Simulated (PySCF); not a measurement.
A run for PySCF: R-BP86/6-31G* on CHN (SMILES C#N), a point of a bond scan (R = 1.146 Å).

```python
from pyscf import gto, scf, dft, mp
from pyscf.data.elements import chemcore

mol = gto.M(
    atom='''
    C    -0.00000000   -0.00000000   -0.49688465
    N     0.00000000    0.00000000    0.64927711
    H    -0.00000000   -0.00000000   -1.56363187
    ''',
    basis='6-31g*',
    cart=True,
    charge=0, spin=0, verbose=3, max_memory=1800)
mf = dft.RKS(mol, xc='b88,p86')
mf.conv_tol = 1e-8
mf.max_cycle = 100
mf.kernel()
if not mf.converged:
    mf = mf.newton().run(mf.mo_coeff, mf.mo_occ)
```

### Question
What total energy does the run end on?

### Answer
-93.4195 hartree.
